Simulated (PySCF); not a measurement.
## Simulated absorption spectrum

Benzyl fluoride, C7H7F.
Z-matrix (Å and degrees, PBE0-D3(BJ)/def2-SVP geometry), rows numbered from 1:
```
F 
C   1  1.3687
C   2  1.5025  1  111.70
C   3  1.3986  2  120.00  1  -171.50
C   4  1.3921  3  120.38  2  -178.66
C   5  1.3954  4  120.15  3    -0.29
C   6  1.3930  5  119.60  4    -0.02
C   7  1.3946  6  120.31  5     0.25
H   2  1.1042  1  108.67  3  -121.99
H   2  1.1051  1  108.15  3   121.39
H   4  1.0943  3  119.88  2     1.40
H   5  1.0927  4  119.78  3   179.94
H   6  1.0925  5  120.15  4  -179.84
H   7  1.0928  6  120.04  5  -179.72
H   8  1.0912  3  119.03  2    -1.53
```

Computed, not measured: TDDFT CAM-B3LYP/def2-SVPD, vertical, gas phase, core orbitals frozen in the response (PySCF 2.14.0, density-fitted response routines).

Computed states:

```tsv
state	E (eV)	f
S1	5.42	0.0017
S2	6.09	0.019
S3	7.00	0.449
S4	7.03	0.643
S5	7.10	0.117
S6	7.29	0.0039
```

Broadening: Gaussians 0.5 eV wide at half height, area fixed by f = 4.319×10⁻⁹ ∫ε dν̃. The width is an assumption, not a result. The curve ends short of the highest state used, and states not computed would add to its high-energy end.

Problem. Give the broadened spectrum and its maxima.

Solution. 
(E (eV), ε (L mol⁻¹ cm⁻¹)): (4.67, 0), (4.72, 0), (4.76, 1), (4.81, 1), (4.86, 3), (4.91, 5), (4.95, 8), (5.00, 13), (5.05, 20), (5.09, 27), (5.14, 39), (5.19, 51), (5.23, 62), (5.28, 75), (5.33, 86), (5.37, 93), (5.42, 99), (5.47, 103), (5.52, 109), (5.56, 117), (5.61, 138), (5.66, 175), (5.70, 220), (5.75, 301), (5.80, 408), (5.84, 510), (5.89, 648), (5.94, 785), (5.99, 903), (6.03, 972), (6.08, 1017), (6.13, 1010), (6.17, 972), (6.22, 902), (6.27, 840), (6.31, 836), (6.36, 957), (6.41, 1335), (6.45, 1938), (6.50, 3257), (6.55, 5466), (6.60, 8863), (6.64, 12614), (6.69, 18715)

Maxima: 203 nm (6.10 eV), ε about 1000, made up of S2 (99%) (ε in L mol⁻¹ cm⁻¹; maxima over ε = 5, shares over 10%). At its high-energy end, 6.69 eV, the curve is still rising (ε about 19000, from S3 and S4).

Problem. On this curve, what absorbance would a 10⁻⁴ mol/L sample give at 193 nm over a 1 cm path?

Solution. 193 nm is 6.424 eV, where ε is about 1500 L mol⁻¹ cm⁻¹, so A = ε c l ≈ 0.15 (Beer–Lambert, with the gas-phase spectrum and the assumed width).

Problem. What would ε be at 6.10 eV, the highest of these maxima, with half the width (0.25 eV)?

Solution. About 2030 L mol⁻¹ cm⁻¹ against 1020, a factor of about 1.99; a lone state at its own centre would give exactly 2.

One conformer stands for the species.

Timing: the TDDFT CAM-B3LYP/def2-SVPD run behind this (15 atoms in its input) took 66 s of wall time on one thread of Arm Neoverse V1, with a peak memory of 0.99 GiB. The host was shared with other jobs, which can slow a run.
